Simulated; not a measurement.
A made-up structure of C$_{3}$H$_{4}$N (charge -1), closed shell:

```
atom    x (Å)    y (Å)    z (Å)
  C1  -1.3243  -0.0742   0.7374
  N2   0.5056   0.5744   0.0441
  C3  -0.5798   0.9985   0.9373
  C4  -0.2875  -0.7038  -0.2498
  H5   0.6672   1.1987  -0.7462
  H6   1.4062   0.4517   0.5069
  H7  -0.6405  -0.8370  -1.2825
  H8   0.1644  -1.6502   0.0803
```

It is relaxed with PBE-D4/def2-SVPD and then PBE0-D4/def2-TZVPD. Atoms count as bonded within 1.22 times the sum of their covalent radii (H–H: 0.88 Å). The end point is not checked to be a true minimum.

Q: Does its bonding change? (Judge from chemistry; the calculation decides.)

A: The calculation gives: Yes. Formed: none; broken: N2–C3.

Where it ends: The first stage lowers the energy by 3.70 eV in 17 steps. It ends as C₃H₄N ([C][C][CH2][NH2]), total charge -1:
```tsv
atom	x (Å)	y (Å)	z (Å)
C1	-1.0477	0.1852	0.7287
N2	1.0929	0.1850	-0.5346
C3	-1.7489	0.8273	1.5254
C4	-0.1742	-0.5157	-0.2047
H5	0.8188	1.1089	-0.8591
H6	1.5373	0.3828	0.3584
H7	-0.6785	-0.7084	-1.1629
H8	0.1116	-1.5070	0.1762
```

Labels in which every atom is bracketed show which atoms are joined, not bond orders.

For scale, one of the runs: PBE0-D4/def2-TZVPD relaxation, 184 basis functions, launched by `dft run in.yaml --threads 2 --pin off --events-out ev --progress --plain --max-ram 4352MiB`. Hardware: 2 CPU threads of an Arm Neoverse V1, shared host. Wall time about 35 s.
